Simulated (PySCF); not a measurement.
# CHS (thioformyl radical) at UCCSDT/STO-6G

What is the vertical doublet–quartet gap of CHS (thioformyl radical) at UCCSDT/STO-6G? The job is set up through a Python script.

The results are computed with PySCF 2.14.0.

8 further runs of the same task are left out: 8 set aside as unsound or not needed.

## Step 1: Starting point

CHS: 3 atoms, total charge 0, spin state doublet. SMILES: `[CH]=S`. The coordinates come from a GFN2-xTB relaxation.

Bond lengths: C1–S2 1.564 Å, C1–H3 1.076 Å. Angles: S2–C1–H3 129.0°.

## Step 2: A single-point energy at UCCSDT/STO-6G

Contents of job.py:

```python
from pyscf import gto, cc

system = gto.M(
    atom='''
C     -0.307137     0.697838    -0.086738
S      2.137696    -0.440911     1.123367
H     -1.830559    -0.256927    -1.036628
''',
    unit='bohr',
    spin=1,
    basis='sto-6g',
    max_memory=1860,
    verbose=3,
)

calc0 = system.UHF()
calc0.conv_tol = 1e-10
calc0.kernel()
if not calc0.converged:
    calc0 = calc0.newton().run(calc0.mo_coeff, calc0.mo_occ)

mycc = cc.CCSDT(calc0, frozen=6)
mycc.kernel()
e_final = mycc.e_tot
print(f'total energy: {e_final:.8f} hartree')
```

Run with:

```sh
$ OMP_NUM_THREADS=1 python job.py
```

Log:

```text
SCF not converged.
SCF energy = -434.403202227228 after 50 cycles  <S^2> = 0.84358109  2S+1 = 2.0914886
converged SCF energy = -434.426126745003  <S^2> = 1.2724026  2S+1 = 2.4677136
_make_eris_incore_UCCSDT

WARN: A large `blksize_v_aaa` is being used, which may cause large memory consumption
      for storing contraction intermediates. If memory is sufficient, consider using
      `pyscf.cc.uccsdt_highm.UCCSDT` instead.

WARN: A large `blksize_v_aab` is being used, which may cause large memory consumption
      for storing contraction intermediates. If memory is sufficient, consider using
      `pyscf.cc.uccsdt_highm.UCCSDT` instead.

UCCSDT converged
E(UCCSDT) = -434.5302806859989   E_corr = -0.1041539409962693
E_corr(same-spin) = -0.0107758189068406
E_corr(oppo-spin) = -0.0933781220894287
total energy: -434.53028069 hartree
```

It took 1.6 s on 1 thread of Arm Neoverse V1, shared host; peak memory 0.12 GiB.

## Step 3: The quartet

Contents of input.py:

```python
from pyscf import gto, cc

mol = gto.M(
    atom='''
C       -0.162530       0.369280      -0.045900
S        1.131220      -0.233320       0.594460
H       -0.968690      -0.135960      -0.548560
''',
    max_memory=1860,
    verbose=4,
    spin=3,
    basis='sto-6g',
)

mf = mol.UHF()
mf.conv_tol = 1e-10
mf.kernel()
if not mf.converged:
    mf = mf.newton().run(mf.mo_coeff, mf.mo_occ)

mycc = cc.CCSDT(mf, frozen=6)
mycc.kernel()
e_final = mycc.e_tot
print('E = %.10f Eh' % e_final)
```

Run with:

```sh
$ OMP_NUM_THREADS=1 python input.py
```

Log:

```text
PySCF version 2.14.0

[INPUT] num. atoms = 3
[INPUT] num. electrons = 23
[INPUT] charge = 0
[INPUT] spin (= nelec alpha-beta = 2S) = 3
[INPUT] symmetry False subgroup None
[INPUT] Mole.unit = angstrom
[INPUT] Symbol           X                Y                Z      unit          X                Y                Z       unit  Magmom
[INPUT]  1 C     -0.162530000000   0.369280000000  -0.045900000000 AA   -0.307137187026   0.697838063279  -0.086738429118 Bohr   0.0
[INPUT]  2 S      1.131220000000  -0.233320000000   0.594460000000 AA    2.137695986630  -0.440910899384   1.123366592009 Bohr   0.0
[INPUT]  3 H     -0.968690000000  -0.135960000000  -0.548560000000 AA   -1.830558799605  -0.256927163896  -1.036628162891 Bohr   0.0

nuclear repulsion = 38.964786289071
number of shells = 9
number of NR pGTOs = 90
number of NR cGTOs = 15
basis = sto-6g
ecp = {}

******** <class 'pyscf.scf.uhf.UHF'> ********
method = UHF
initial guess = minao
damping factor = 0
level_shift factor = 0
DIIS = <class 'pyscf.scf.diis.CDIIS'>
diis_start_cycle = 1
diis_space = 8
diis_damp = 0
SCF conv_tol = 1e-10
SCF conv_tol_grad = None
SCF max_cycles = 50
direct_scf = True
direct_scf_tol = 1e-13
number electrons alpha = 13  beta = 10
Set gradient conv threshold to 1e-05
init E= -434.353075343052
[... the frontier-level lines of each cycle are left out ...]


cycle= 1 E= -434.310807432085  delta_E= 0.0423  |g|= 0.139  |ddm|= 2.02
cycle= 2 E= -434.339594514979  delta_E= -0.0288  |g|= 0.0625  |ddm|= 0.265
cycle= 3 E= -434.347951295397  delta_E= -0.00836  |g|= 0.0255  |ddm|= 0.179
cycle= 4 E= -434.349823775342  delta_E= -0.00187  |g|= 0.0126  |ddm|= 0.0916
cycle= 5 E= -434.350433555063  delta_E= -0.00061  |g|= 0.0035  |ddm|= 0.0705
cycle= 6 E= -434.350487121593  delta_E= -5.36e-05  |g|= 0.00161  |ddm|= 0.0186
cycle= 7 E= -434.350499960472  delta_E= -1.28e-05  |g|= 0.000491  |ddm|= 0.0107
cycle= 8 E= -434.350500894949  delta_E= -9.34e-07  |g|= 9.23e-05  |ddm|= 0.0032
cycle= 9 E= -434.350500914097  delta_E= -1.91e-08  |g|= 2.24e-05  |ddm|= 0.000408
cycle= 10 E= -434.35050091515  delta_E= -1.05e-09  |g|= 7.89e-06  |ddm|= 9.06e-05
cycle= 11 E= -434.350500915278  delta_E= -1.28e-10  |g|= 1.6e-06  |ddm|= 3.09e-05
cycle= 12 E= -434.350500915283  delta_E= -5e-12  |g|= 2.21e-07  |ddm|= 7.01e-06
Extra cycle  E= -434.350500915283  delta_E= 1.14e-13  |g|= 1.04e-07  |ddm|= 5.1e-07
converged SCF energy = -434.350500915283  <S^2> = 3.7609339  2S+1 = 4.0054632

******** <class 'pyscf.cc.uccsdt.UCCSDT'> ********
UCCSDT nocc = (np.int64(7), np.int64(4)), nmo = (9, 9)
Allocating only the i<=j<=k part of the T3 amplitude in memory
frozen orbitals 6
max_cycle = 50
conv_tol = 1e-07
conv_tol_normt = 1e-06
diis with the T3 amplitude
diis_space = 6
diis_start_cycle = 0
diis_start_energy_diff = 1e+09
einsum_backend: numpy
_make_eris_incore_UCCSDT
blksize_o_aaa     7    blksize_v_aaa     5
blksize_o_aab     7    blksize_v_aab     5

WARN: A large `blksize_v_aaa` is being used, which may cause large memory consumption
      for storing contraction intermediates. If memory is sufficient, consider using
      `pyscf.cc.uccsdt_highm.UCCSDT` instead.

WARN: A large `blksize_v_aab` is being used, which may cause large memory consumption
      for storing contraction intermediates. If memory is sufficient, consider using
      `pyscf.cc.uccsdt_highm.UCCSDT` instead.

Approximate memory usage estimate
    T3 memory                10.2 KB
    R3 memory                10.2 KB
    ERIs memory               154 KB
    T1-ERIs memory            154 KB
    Intermediates memory      154 KB
    Block workspace           335 KB
Total estimated memory        827 KB
Init t2, MP2 energy = -0.03150891372451
Init E_corr(UCCSDT) = -0.0315089137245215
cycle =  1  E_corr(UCCSDT) = -0.040138764808  dE = -8.629851083438e-03  norm(d tamps) = 4.60980644e-02
cycle =  2  E_corr(UCCSDT) = -0.043541610561  dE = -3.402845753164e-03  norm(d tamps) = 2.29667194e-02
cycle =  3  E_corr(UCCSDT) = -0.046631354662  dE = -3.089744100726e-03  norm(d tamps) = 1.30562563e-02
cycle =  4  E_corr(UCCSDT) = -0.046658804268  dE = -2.744960580044e-05  norm(d tamps) = 3.24559338e-03
cycle =  5  E_corr(UCCSDT) = -0.046659825003  dE = -1.020734976744e-06  norm(d tamps) = 1.34098910e-03
cycle =  6  E_corr(UCCSDT) = -0.046684495838  dE = -2.467083521789e-05  norm(d tamps) = 6.94195035e-04
cycle =  7  E_corr(UCCSDT) = -0.046683970488  dE =  5.253493510909e-07  norm(d tamps) = 2.85325031e-04
cycle =  8  E_corr(UCCSDT) = -0.046685534015  dE = -1.563526193210e-06  norm(d tamps) = 1.31260244e-04
cycle =  9  E_corr(UCCSDT) = -0.046684926497  dE =  6.075173965281e-07  norm(d tamps) = 6.43365542e-05
cycle = 10  E_corr(UCCSDT) = -0.046684602961  dE =  3.235366230134e-07  norm(d tamps) = 2.69225379e-05
cycle = 11  E_corr(UCCSDT) = -0.046684119327  dE =  4.836338504607e-07  norm(d tamps) = 1.04104703e-05
cycle = 12  E_corr(UCCSDT) = -0.046683755223  dE =  3.641041847260e-07  norm(d tamps) = 4.99963721e-06
cycle = 13  E_corr(UCCSDT) = -0.046683599427  dE =  1.557956033210e-07  norm(d tamps) = 2.46896024e-06
cycle = 14  E_corr(UCCSDT) = -0.046683556081  dE =  4.334567974690e-08  norm(d tamps) = 1.19863507e-06
cycle = 15  E_corr(UCCSDT) = -0.046683552687  dE =  3.393895636750e-09  norm(d tamps) = 5.35259396e-07
UCCSDT converged
E(UCCSDT) = -434.3971844679708   E_corr = -0.04668355268745381
E_corr(same-spin) = -0.00551655222592775
E_corr(oppo-spin) = -0.0411670004615261
E = -434.3971844680 Eh
```

Run time: 1.2 s. Hardware: 1 thread of Arm Neoverse V1, shared host; peak memory 0.12 GiB.

## Step 4: What came out

Level: UCCSDT/STO-6G, 6 core orbitals frozen.

| quantity | value |
| --- | --- |
| doublet: total energy | -434.53028 Eh |
| doublet: dipole moment (Hartree–Fock density) | 0.45 D |
| doublet: HOMO energy (Hartree–Fock orbitals) (highest over α and β) | -5.95 eV |
| doublet: LUMO energy (Hartree–Fock orbitals) (lowest over α and β) | 6.17 eV |
| doublet: correlation energy (6 core orbitals frozen) | -104.2 mEh |
| doublet: ⟨S²⟩ of the reference determinant | 1.272 |
| doublet: T1 diagnostic | 0.090 |
| quartet: total energy | -434.39718 Eh |
| quartet: dipole moment (Hartree–Fock density) | 0.12 D |
| quartet: HOMO energy (Hartree–Fock orbitals) (highest over α and β) | -5.71 eV |
| quartet: LUMO energy (Hartree–Fock orbitals) (lowest over α and β) | 3.95 eV |
| quartet: correlation energy (6 core orbitals frozen) | -46.7 mEh |
| quartet: ⟨S²⟩ of the reference determinant | 3.761 |
| quartet: T1 diagnostic | 0.011 |
| vertical energy of the quartet above the doublet | 3.622 eV |

In words: At this shape the quartet lies 3.62 eV (84 kcal/mol) above the doublet. In a minimal basis such a difference can be off by several eV, whatever the method. ⟨S²⟩ (doublet) is 1.27 where a pure doublet has 0.75: the reference is spin-contaminated. The T1 diagnostic (doublet) of 0.090 is above the customary mark for such species, so a single reference may not serve. Mulliken charges (quartet) of the mean-field density run from -0.25 on C1 to +0.20 on S2.
